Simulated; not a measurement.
Results of r²SCAN+rVV10 (plane waves, PAW) for chalcopyrite AgGaSe2.

Numerical settings: plane-wave cutoff 560 eV, 8×8×8 k mesh, Fermi–Dirac smearing 0.01 eV, no spin polarisation, scalar-relativistic PAW data made under PBE.

Shape and atoms are relaxed at each volume.

Pressure at four volumes; x = ln(V/24.471 Å³). One pressure is withheld.

```tsv
V (Å³/atom)	x	P (GPa)
23.492	-0.0408	?
23.982	-0.0202	1.29
24.471	0.0000	0.00
25.450	0.0392	-2.17
```

Question: Pass a parabola P(x) through the three rows shown, estimate the bulk modulus and its pressure derivative near zero pressure, and predict the withheld pressure.

Answer: Slopes between the rows: (0.00 − (1.29))/(0.0000 − (-0.0202)) = -63.86 and (-2.17 − (0.00))/(0.0392 − (0.0000)) = -55.36 GPa. Their difference over the span 0.0594 is c = 8.50/0.0594 = 143.1 GPa, so P(x) = 1.29 + (-63.86)(x − (-0.0202)) + 143.1 (x − (-0.0202))(x − (0.0000)). At the middle row B = −dP/dx = −[-63.86 + 143.1 × 0.0202] = 61.0 GPa, and B′ = dB/dP = 2c/B = 4.7. At x = -0.0408 the parabola gives 2.73 GPa; the run gives 2.72 GPa. The Birch–Murnaghan fit to the energies at all volumes has B0 = 60.6 GPa and B′ = 4.6.
